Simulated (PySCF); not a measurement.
Identify the unknown among the candidates.

All candidates are C5H11N.

| technique | computed result |
| --- | --- |
| Dipole | 1.20 D [PBE0/def2-SVPD] |
| UV, first state | lowest singlet excitation: 6.30 eV (197 nm, f = 0.010) [TDDFT PBE0/def2-SVPD] |
| Triplet | lowest triplet excitation (Tamm–Dancoff): 6.00 eV [TDA PBE0/def2-SVPD] |
| UV, strongest line | among the 8 lowest singlet transitions: S2 at 7.05 eV (176 nm, f = 0.030) [TDDFT PBE0/def2-SVPD] |
| Polarisability | 68.5 au [PBE0/def2-SVPD] |
| Rotational structure | rotational constants A, B, C: 9.249, 1.863, 1.734 GHz [GFN2-xTB] |

The electronic properties come from PySCF, for the isolated species, density fitting. Levels stand in brackets. Isolated species at its GFN2-xTB geometry (one conformer only).

**Question.** Which candidate is it?
A. `C[C@@H]1C[C@H]1CN`
B. `C=CC[C@H](C)N`
C. `C/C=C/CCN`

**Answer.** A. It is `C[C@@H]1C[C@H]1CN`. Numbering: `[CH3:1][C@@H:2]1[CH2:3][C@H:4]1[CH2:5][NH2:6]`. Its formula, C5H11N, gives 1 degree of unsaturation: 1 ring and 0 π bonds in the structure found. The optimised geometry has point group C1 and is an asymmetric top.

The others, at the same levels:
- `C=CC[C@H](C)N` fails: its computed lowest singlet excitation is 6.08 eV (204 nm, f = 0.058) (against 6.30 eV), lowest triplet excitation (Tamm–Dancoff) is 4.41 eV (against 6.00 eV) and static isotropic polarisability is 72.2 au (against 68.5 au).
- `C/C=C/CCN` fails: its computed lowest singlet excitation is 6.14 eV (202 nm, f = 0.013) (against 6.30 eV), lowest triplet excitation (Tamm–Dancoff) is 4.38 eV (against 6.00 eV) and static isotropic polarisability is 73.5 au (against 68.5 au).

Each candidate is one conformer, not necessarily the lowest. The conformers computed, where there is a choice (atom-mapped SMILES and torsion angles):
- `[CH3:1][C@@H:2]1[CH2:3][C@H:4]1[CH2:5][NH2:6]`: C3–C4–C5–N6 -89°, H–N6–C5–C4 59°, H–N6–C5–C4 178°
- `[CH2:1]=[CH:2][CH2:3][C@H:4]([CH3:5])[NH2:6]`: C1–C2–C3–C4 -115°, C2–C3–C4–C5 -70°, H–N6–C4–C3 -59°, H–N6–C4–C3 61°
- `[CH3:1]/[CH:2]=[CH:3]/[CH2:4][CH2:5][NH2:6]`: C2–C3–C4–C5 -118°, C3–C4–C5–N6 -179°, H–N6–C5–C4 -59°, H–N6–C5–C4 59°

Cost: 3 timed runs behind this (TDDFT PBE0/def2-SVPD; inputs of 17 atoms) took 31 to 75 s of wall time each, on one thread of Arm Neoverse N1 (where recorded). Some hosts were shared with other jobs.
